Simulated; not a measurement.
Calculated with an electronic-structure code (gas phase, PBE0-D4/def2-TZVP geometries, no zero-point term in ΔE). CCSD(T)/CBS is the MP2 limit (def2-TZVPP, def2-QZVPP) plus CCSD(T) − MP2 in def2-TZVPP, frozen cores. DFT in def2-TZVPP. B3LYP here is the variant with VWN-RPA as its local correlation; programs differ in this. Each species was taken in one conformer, which may not be the lowest.

Reaction (substitution at a C–C bond): `C=CC1CC1` + `CCN` → `C=CNCC` + `C1CC1`

**Question.** Is it downhill or uphill in electronic energy at CCSD(T)/CBS, and by how much? (An estimate is asked.)

**Answer.** Computed: Uphill: ΔE = +15.2 kJ/mol.

**Question.** What do these levels give: PBE-D4, ωB97M-V, B2PLYP, PBE, r2SCAN, PBE0, B3LYP, MP2/def2-TZVPP, CCSD/def2-TZVPP, HF/def2-QZVPP, MP2/def2-QZVPP, SCS-MP2/def2-QZVPP? (Best estimate.)

**Answer.** Computed: PBE-D4 3.6, ωB97M-V 9.1, B2PLYP 8.7, PBE 3.7, r2SCAN 5.1, PBE0 6.0, B3LYP 5.2, MP2/def2-TZVPP 14.6, CCSD/def2-TZVPP 14.7, HF/def2-QZVPP 11.2, MP2/def2-QZVPP 15.2, SCS-MP2/def2-QZVPP 15.2 kJ/mol.

Largest T1 diagnostic among the species: 0.011.

In def2-TZVPP, CCSD(T) changes the Hartree–Fock value by +3.5 kJ/mol (the triples alone add −0.2 kJ/mol) and MP2 changes it by +3.7 kJ/mol.

Wall times of runs on species here: PBE0-D4/def2-TZVP vibrational analysis (3 runs), 47 s to 3 min each. They ran on 2 to 4 threads of Intel Xeon Platinum 8259CL (where recorded). Some shared hosts; development build.
